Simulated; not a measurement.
## fcc Pt: surface energy of the (100) face by level of theory

No measured value is used here.

```json
[
 {"level (code)": "LDA", "value (J/m²)": "2.45"},
 {"level (code)": "PBE", "value (J/m²)": "(withheld)"},
 {"level (code)": "PBEsol", "value (J/m²)": "2.27"}
]
```

Question: Some entries are withheld; supply them.

Answer: 
- PBE, value (J/m²): 1.87

Density-functional levels without +SOC have no spin–orbit coupling. Computed faces are unreconstructed. Each level is taken at its own relaxed cell. The program's density-functional and Hartree–Fock values are scalar-relativistic unless marked +SOC, with PAW data made under PBE.
